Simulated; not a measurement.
Molecule: CH6BN2O (charge 0, doublet). It need not be the lowest isomer of its formula. 
Coordinates optimised at B3LYP-D3(BJ)/def2-TZVP:
SMILES: NB(O[CH2])N
```xyz
11

C      1.8689    -0.5428     0.0516
O      0.6890    -0.3294     0.6736
B     -0.4573     0.1172     0.0056
N     -0.5293     0.0843    -1.4088
N     -1.5005     0.5941     0.8325
H      2.1298     0.0768    -0.7986
H      2.6306    -1.0012     0.6642
H     -1.3409     0.3743    -1.9234
H      0.1447    -0.4146    -1.9617
H     -2.4032     0.8747     0.4975
H     -1.3914     0.6472     1.8293
```
Charge 0, spin multiplicity 2.


Wanted: enthalpy of formation at 298 K (from the atomisation energy, B3LYP-D3(BJ)/def2-TZVP harmonic zero-point and thermal terms from the program, and the atoms' enthalpies of formation in the G2/97 table, which holds older values for B and Si; no spin-orbit terms, and no core term in the frozen-core levels), in kcal/mol. Correlated levels leave the core frozen unless marked. Open shells are spin-unrestricted. Spin-orbit coupling is left out. Non-relativistic. The coupled-cluster limit lacks core correlation, which all-electron functionals hold. CBS(X,Y): correlation extrapolated as X^-3; Hartree-Fock from the larger set.

| level | program | enthalpy of formation at 298 K (kcal/mol) |
|---|---|---|
| PBE-D3(BJ)/def2-TZVPD | unnamed code + dftd3 | -108.4 |
| PBE-D4/def2-TZVPD | unnamed code + dftd4 | -108.3 |
| BLYP/def2-TZVPD | unnamed code | -79.2 |
| revPBE-D3(BJ)/def2-TZVPD | unnamed code + dftd3 | -74.5 |

Question: What does CCSD(T)/CBS(cc-pVTZ,cc-pVQZ) give?

Answer: -73.9 kcal/mol
